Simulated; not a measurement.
**Molecular dynamics of AlFH2**

The input (input.yaml):

```yaml
crystal:
  periodic: [false, false, false]
  atoms:
    - { symbol: Al, position_ang: [-0.015282, 0.0, 0.008812] }
    - { symbol: H, position_ang: [0.059786, 0.0, 1.592833] }
    - { symbol: F, position_ang: [1.417562, 0.0, -0.818458] }
    - { symbol: H, position_ang: [-1.349566, 0.0, -0.848187] }
basis:
  gaussian: { orbitals: "6-31G*" }
hamiltonian:
  xc: pbe0
md:
  timestep: 0.5
  n_steps: 250
  ensemble: nvt_nose_hoover
  temperature: 50.0
  initial_velocities: maxwell_boltzmann
  seed: 450056
```

Run as:

```bash
$ dft run input.yaml --threads 1 --pin off --max-ram 2048MiB --backend cpu --events-out ev --progress --plain --runs-dir out
```

It starts from a relaxed structure.

Output, in part (one step line in 3, the closing report, with atoms numbered from 0):

```
md step     0: t =     0.00 fs  T =    50.0 K  F+E_penalty+E_count = -9341.38888478 eV  E_kin = 0.012926 eV  conserved = -9341.37595878 eV  (21 SCF iters)
md step     3: t =     1.50 fs  T =    44.5 K  F+E_penalty+E_count = -9341.38744259 eV  E_kin = 0.011493 eV  conserved = -9341.37594946 eV  (15 SCF iters)
md step     6: t =     3.00 fs  T =    32.6 K  F+E_penalty+E_count = -9341.38435460 eV  E_kin = 0.008424 eV  conserved = -9341.37593074 eV  (15 SCF iters)
md step     9: t =     4.50 fs  T =    23.7 K  F+E_penalty+E_count = -9341.38205059 eV  E_kin = 0.006130 eV  conserved = -9341.37592313 eV  (15 SCF iters)
md step    12: t =     6.00 fs  T =    21.7 K  F+E_penalty+E_count = -9341.38153547 eV  E_kin = 0.005607 eV  conserved = -9341.37593339 eV  (15 SCF iters)
md step    15: t =     7.50 fs  T =    21.6 K  F+E_penalty+E_count = -9341.38152115 eV  E_kin = 0.005583 eV  conserved = -9341.37594632 eV  (15 SCF iters)
md step    18: t =     9.00 fs  T =    17.1 K  F+E_penalty+E_count = -9341.38034333 eV  E_kin = 0.004412 eV  conserved = -9341.37594499 eV  (15 SCF iters)
md step    21: t =    10.50 fs  T =     8.7 K  F+E_penalty+E_count = -9341.37814970 eV  E_kin = 0.002237 eV  conserved = -9341.37593055 eV  (15 SCF iters)
md step    24: t =    12.00 fs  T =     3.5 K  F+E_penalty+E_count = -9341.37680844 eV  E_kin = 0.000910 eV  conserved = -9341.37591848 eV  (15 SCF iters)
md step    27: t =    13.50 fs  T =     7.7 K  F+E_penalty+E_count = -9341.37789718 eV  E_kin = 0.001998 eV  conserved = -9341.37592155 eV  (20 SCF iters)
md step    30: t =    15.00 fs  T =    19.7 K  F+E_penalty+E_count = -9341.38099793 eV  E_kin = 0.005091 eV  conserved = -9341.37593787 eV  (15 SCF iters)
md step    33: t =    16.50 fs  T =    31.1 K  F+E_penalty+E_count = -9341.38395070 eV  E_kin = 0.008048 eV  conserved = -9341.37595227 eV  (15 SCF iters)
md step    36: t =    18.00 fs  T =    34.8 K  F+E_penalty+E_count = -9341.38487236 eV  E_kin = 0.008996 eV  conserved = -9341.37595043 eV  (15 SCF iters)
md step    39: t =    19.50 fs  T =    31.6 K  F+E_penalty+E_count = -9341.38401278 eV  E_kin = 0.008178 eV  conserved = -9341.37593510 eV  (15 SCF iters)
md step    42: t =    21.00 fs  T =    29.2 K  F+E_penalty+E_count = -9341.38334820 eV  E_kin = 0.007548 eV  conserved = -9341.37592534 eV  (15 SCF iters)
md step    45: t =    22.50 fs  T =    32.3 K  F+E_penalty+E_count = -9341.38413199 eV  E_kin = 0.008351 eV  conserved = -9341.37593351 eV  (15 SCF iters)
md step    48: t =    24.00 fs  T =    37.0 K  F+E_penalty+E_count = -9341.38532788 eV  E_kin = 0.009563 eV  conserved = -9341.37594891 eV  (15 SCF iters)
md step    51: t =    25.50 fs  T =    35.7 K  F+E_penalty+E_count = -9341.38495530 eV  E_kin = 0.009223 eV  conserved = -9341.37595197 eV  (15 SCF iters)
md step    54: t =    27.00 fs  T =    26.7 K  F+E_penalty+E_count = -9341.38259866 eV  E_kin = 0.006912 eV  conserved = -9341.37593835 eV  (21 SCF iters)
md step    57: t =    28.50 fs  T =    16.9 K  F+E_penalty+E_count = -9341.38002335 eV  E_kin = 0.004375 eV  conserved = -9341.37592193 eV  (15 SCF iters)
md step    60: t =    30.00 fs  T =    14.6 K  F+E_penalty+E_count = -9341.37938946 eV  E_kin = 0.003762 eV  conserved = -9341.37591885 eV  (15 SCF iters)
md step    63: t =    31.50 fs  T =    21.2 K  F+E_penalty+E_count = -9341.38110806 eV  E_kin = 0.005488 eV  conserved = -9341.37593204 eV  (15 SCF iters)
md step    66: t =    33.00 fs  T =    30.3 K  F+E_penalty+E_count = -9341.38343610 eV  E_kin = 0.007833 eV  conserved = -9341.37594864 eV  (15 SCF iters)
md step    69: t =    34.50 fs  T =    33.4 K  F+E_penalty+E_count = -9341.38419068 eV  E_kin = 0.008629 eV  conserved = -9341.37595160 eV  (15 SCF iters)
md step    72: t =    36.00 fs  T =    28.9 K  F+E_penalty+E_count = -9341.38298203 eV  E_kin = 0.007478 eV  conserved = -9341.37593789 eV  (15 SCF iters)
md step    75: t =    37.50 fs  T =    23.7 K  F+E_penalty+E_count = -9341.38157669 eV  E_kin = 0.006124 eV  conserved = -9341.37592404 eV  (15 SCF iters)
md step    78: t =    39.00 fs  T =    24.4 K  F+E_penalty+E_count = -9341.38174105 eV  E_kin = 0.006321 eV  conserved = -9341.37592746 eV  (15 SCF iters)
md step    81: t =    40.50 fs  T =    29.6 K  F+E_penalty+E_count = -9341.38303353 eV  E_kin = 0.007640 eV  conserved = -9341.37594356 eV  (15 SCF iters)
md step    84: t =    42.00 fs  T =    31.0 K  F+E_penalty+E_count = -9341.38336278 eV  E_kin = 0.008011 eV  conserved = -9341.37595206 eV  (15 SCF iters)
md step    87: t =    43.50 fs  T =    24.3 K  F+E_penalty+E_count = -9341.38158132 eV  E_kin = 0.006287 eV  conserved = -9341.37594251 eV  (15 SCF iters)
md step    90: t =    45.00 fs  T =    14.1 K  F+E_penalty+E_count = -9341.37889131 eV  E_kin = 0.003649 eV  conserved = -9341.37592473 eV  (15 SCF iters)
md step    93: t =    46.50 fs  T =     9.3 K  F+E_penalty+E_count = -9341.37761569 eV  E_kin = 0.002402 eV  conserved = -9341.37591623 eV  (15 SCF iters)
md step    96: t =    48.00 fs  T =    14.3 K  F+E_penalty+E_count = -9341.37888432 eV  E_kin = 0.003684 eV  conserved = -9341.37592485 eV  (15 SCF iters)
md step    99: t =    49.50 fs  T =    24.7 K  F+E_penalty+E_count = -9341.38156702 eV  E_kin = 0.006390 eV  conserved = -9341.37594186 eV  (15 SCF iters)
md step   102: t =    51.00 fs  T =    32.1 K  F+E_penalty+E_count = -9341.38342402 eV  E_kin = 0.008301 eV  conserved = -9341.37594974 eV  (15 SCF iters)
md step   105: t =    52.50 fs  T =    32.4 K  F+E_penalty+E_count = -9341.38341405 eV  E_kin = 0.008373 eV  conserved = -9341.37593994 eV  (15 SCF iters)
md step   108: t =    54.00 fs  T =    30.3 K  F+E_penalty+E_count = -9341.38278115 eV  E_kin = 0.007826 eV  conserved = -9341.37592458 eV  (15 SCF iters)
md step   111: t =    55.50 fs  T =    33.2 K  F+E_penalty+E_count = -9341.38346962 eV  E_kin = 0.008587 eV  conserved = -9341.37592399 eV  (15 SCF iters)
md step   114: t =    57.00 fs  T =    41.5 K  F+E_penalty+E_count = -9341.38553637 eV  E_kin = 0.010726 eV  conserved = -9341.37594053 eV  (15 SCF iters)
md step   117: t =    58.50 fs  T =    46.9 K  F+E_penalty+E_count = -9341.38684344 eV  E_kin = 0.012127 eV  conserved = -9341.37595477 eV  (15 SCF iters)
md step   120: t =    60.00 fs  T =    42.2 K  F+E_penalty+E_count = -9341.38550917 eV  E_kin = 0.010908 eV  conserved = -9341.37595031 eV  (15 SCF iters)
md step   123: t =    61.50 fs  T =    29.3 K  F+E_penalty+E_count = -9341.38206472 eV  E_kin = 0.007572 eV  conserved = -9341.37593185 eV  (15 SCF iters)
md step   126: t =    63.00 fs  T =    17.4 K  F+E_penalty+E_count = -9341.37891545 eV  E_kin = 0.004495 eV  conserved = -9341.37591753 eV  (15 SCF iters)
md step   129: t =    64.50 fs  T =    13.9 K  F+E_penalty+E_count = -9341.37796732 eV  E_kin = 0.003584 eV  conserved = -9341.37592004 eV  (15 SCF iters)
md step   132: t =    66.00 fs  T =    17.6 K  F+E_penalty+E_count = -9341.37891743 eV  E_kin = 0.004561 eV  conserved = -9341.37593524 eV  (15 SCF iters)
md step   135: t =    67.50 fs  T =    21.2 K  F+E_penalty+E_count = -9341.37978857 eV  E_kin = 0.005478 eV  conserved = -9341.37594592 eV  (15 SCF iters)
md step   138: t =    69.00 fs  T =    19.2 K  F+E_penalty+E_count = -9341.37920118 eV  E_kin = 0.004958 eV  conserved = -9341.37593886 eV  (15 SCF iters)
md step   141: t =    70.50 fs  T =    15.1 K  F+E_penalty+E_count = -9341.37807810 eV  E_kin = 0.003905 eV  conserved = -9341.37592135 eV  (15 SCF iters)
md step   144: t =    72.00 fs  T =    17.5 K  F+E_penalty+E_count = -9341.37865325 eV  E_kin = 0.004534 eV  conserved = -9341.37591577 eV  (15 SCF iters)
md step   147: t =    73.50 fs  T =    29.2 K  F+E_penalty+E_count = -9341.38161432 eV  E_kin = 0.007554 eV  conserved = -9341.37593144 eV  (15 SCF iters)
md step   150: t =    75.00 fs  T =    42.4 K  F+E_penalty+E_count = -9341.38491177 eV  E_kin = 0.010953 eV  conserved = -9341.37595133 eV  (15 SCF iters)
md step   153: t =    76.50 fs  T =    46.8 K  F+E_penalty+E_count = -9341.38589703 eV  E_kin = 0.012089 eV  conserved = -9341.37595373 eV  (15 SCF iters)
md step   156: t =    78.00 fs  T =    40.6 K  F+E_penalty+E_count = -9341.38414064 eV  E_kin = 0.010501 eV  conserved = -9341.37593754 eV  (15 SCF iters)
md step   159: t =    79.50 fs  T =    31.7 K  F+E_penalty+E_count = -9341.38168616 eV  E_kin = 0.008189 eV  conserved = -9341.37592022 eV  (15 SCF iters)
md step   162: t =    81.00 fs  T =    28.7 K  F+E_penalty+E_count = -9341.38079937 eV  E_kin = 0.007409 eV  conserved = -9341.37591837 eV  (15 SCF iters)
md step   165: t =    82.50 fs  T =    32.6 K  F+E_penalty+E_count = -9341.38173158 eV  E_kin = 0.008437 eV  conserved = -9341.37593262 eV  (15 SCF iters)
md step   168: t =    84.00 fs  T =    36.5 K  F+E_penalty+E_count = -9341.38261215 eV  E_kin = 0.009433 eV  conserved = -9341.37594697 eV  (15 SCF iters)
md step   171: t =    85.50 fs  T =    33.0 K  F+E_penalty+E_count = -9341.38156220 eV  E_kin = 0.008520 eV  conserved = -9341.37594376 eV  (15 SCF iters)
md step   174: t =    87.00 fs  T =    23.5 K  F+E_penalty+E_count = -9341.37899842 eV  E_kin = 0.006086 eV  conserved = -9341.37592391 eV  (15 SCF iters)
md step   177: t =    88.50 fs  T =    18.0 K  F+E_penalty+E_count = -9341.37747122 eV  E_kin = 0.004652 eV  conserved = -9341.37590989 eV  (15 SCF iters)
md step   180: t =    90.00 fs  T =    23.3 K  F+E_penalty+E_count = -9341.37877405 eV  E_kin = 0.006026 eV  conserved = -9341.37591952 eV  (15 SCF iters)
md step   183: t =    91.50 fs  T =    34.9 K  F+E_penalty+E_count = -9341.38166509 eV  E_kin = 0.009016 eV  conserved = -9341.37594200 eV  (15 SCF iters)
md step   186: t =    93.00 fs  T =    41.4 K  F+E_penalty+E_count = -9341.38319410 eV  E_kin = 0.010700 eV  conserved = -9341.37595170 eV  (15 SCF iters)
md step   189: t =    94.50 fs  T =    37.4 K  F+E_penalty+E_count = -9341.38198776 eV  E_kin = 0.009679 eV  conserved = -9341.37593947 eV  (15 SCF iters)
md step   192: t =    96.00 fs  T =    28.6 K  F+E_penalty+E_count = -9341.37954366 eV  E_kin = 0.007399 eV  conserved = -9341.37591987 eV  (15 SCF iters)
md step   195: t =    97.50 fs  T =    24.7 K  F+E_penalty+E_count = -9341.37840296 eV  E_kin = 0.006381 eV  conserved = -9341.37591317 eV  (15 SCF iters)
md step   198: t =    99.00 fs  T =    29.2 K  F+E_penalty+E_count = -9341.37945999 eV  E_kin = 0.007546 eV  conserved = -9341.37592561 eV  (15 SCF iters)
md step   201: t =   100.50 fs  T =    36.0 K  F+E_penalty+E_count = -9341.38108535 eV  E_kin = 0.009306 eV  conserved = -9341.37594381 eV  (15 SCF iters)
md step   204: t =   102.00 fs  T =    35.9 K  F+E_penalty+E_count = -9341.38089141 eV  E_kin = 0.009282 eV  conserved = -9341.37594642 eV  (15 SCF iters)
md step   207: t =   103.50 fs  T =    27.5 K  F+E_penalty+E_count = -9341.37853834 eV  E_kin = 0.007103 eV  conserved = -9341.37592699 eV  (15 SCF iters)
md step   210: t =   105.00 fs  T =    20.2 K  F+E_penalty+E_count = -9341.37652991 eV  E_kin = 0.005229 eV  conserved = -9341.37590606 eV  (15 SCF iters)
md step   213: t =   106.50 fs  T =    24.6 K  F+E_penalty+E_count = -9341.37755355 eV  E_kin = 0.006356 eV  conserved = -9341.37590938 eV  (15 SCF iters)
md step   216: t =   108.00 fs  T =    39.2 K  F+E_penalty+E_count = -9341.38118288 eV  E_kin = 0.010121 eV  conserved = -9341.37593412 eV  (15 SCF iters)
md step   219: t =   109.50 fs  T =    51.6 K  F+E_penalty+E_count = -9341.38418039 eV  E_kin = 0.013338 eV  conserved = -9341.37595190 eV  (15 SCF iters)
md step   222: t =   111.00 fs  T =    52.4 K  F+E_penalty+E_count = -9341.38409997 eV  E_kin = 0.013540 eV  conserved = -9341.37594461 eV  (15 SCF iters)
md step   225: t =   112.50 fs  T =    44.3 K  F+E_penalty+E_count = -9341.38172467 eV  E_kin = 0.011441 eV  conserved = -9341.37592277 eV  (15 SCF iters)
md step   228: t =   114.00 fs  T =    37.8 K  F+E_penalty+E_count = -9341.37983076 eV  E_kin = 0.009774 eV  conserved = -9341.37590993 eV  (15 SCF iters)
md step   231: t =   115.50 fs  T =    39.6 K  F+E_penalty+E_count = -9341.38009442 eV  E_kin = 0.010232 eV  conserved = -9341.37591867 eV  (15 SCF iters)
md step   234: t =   117.00 fs  T =    45.3 K  F+E_penalty+E_count = -9341.38135646 eV  E_kin = 0.011703 eV  conserved = -9341.37593958 eV  (15 SCF iters)
md step   237: t =   118.50 fs  T =    44.2 K  F+E_penalty+E_count = -9341.38085051 eV  E_kin = 0.011435 eV  conserved = -9341.37594879 eV  (15 SCF iters)
md step   240: t =   120.00 fs  T =    31.6 K  F+E_penalty+E_count = -9341.37736147 eV  E_kin = 0.008175 eV  conserved = -9341.37593149 eV  (15 SCF iters)
md step   243: t =   121.50 fs  T =    15.9 K  F+E_penalty+E_count = -9341.37313654 eV  E_kin = 0.004109 eV  conserved = -9341.37590263 eV  (15 SCF iters)
md step   246: t =   123.00 fs  T =    11.5 K  F+E_penalty+E_count = -9341.37191115 eV  E_kin = 0.002962 eV  conserved = -9341.37589468 eV  (20 SCF iters)
md step   249: t =   124.50 fs  T =    22.7 K  F+E_penalty+E_count = -9341.37473947 eV  E_kin = 0.005861 eV  conserved = -9341.37591711 eV  (15 SCF iters)
md step   250: t =   125.00 fs  T =    28.3 K  F+E_penalty+E_count = -9341.37614774 eV  E_kin = 0.007309 eV  conserved = -9341.37592710 eV  (20 SCF iters)
Total energy: -9341.37618001 eV, -343.2892428033 hartree
Atom 0 at    -0.021317    -0.004098     0.015843 Å, force     0.615029     0.145364    -0.478719 eV/Å
Atom 1 at     0.055308     0.030581     1.586934 Å, force    -0.024120    -0.048841     0.168104 eV/Å
Atom 2 at     1.424161     0.002103    -0.825894 Å, force    -0.393652    -0.048429     0.314400 eV/Å
Atom 3 at    -1.307915     0.039475    -0.890340 Å, force    -0.197257    -0.048094    -0.003785 eV/Å
Dipole moment:    -0.251881    -0.029088     0.164500 e Å
```

All steps were run. The conserved energy stayed within 0.017 meV per atom of its start (net change 0.008 meV per atom), so the integration is sound. The mean temperature of the second half is 39 % below the set value. A run of 0.12 ps of so small a system gives no equilibrium averages.

The same pairs are bonded in the first frame and the last. Pairs count as bonded within 1.25 times the sum of covalent radii (0.12 Å more for H–H).

Last frame:

```xyz
4
Properties=species:S:1:pos:R:3
Al -0.021 -0.004 0.016
H 0.055 0.031 1.587
F 1.424 0.002 -0.826
H -1.308 0.040 -0.890
```

Time of the run: 2.7 min on 1 thread of Arm Neoverse V1, on a shared host, peak memory 0.078 GiB.
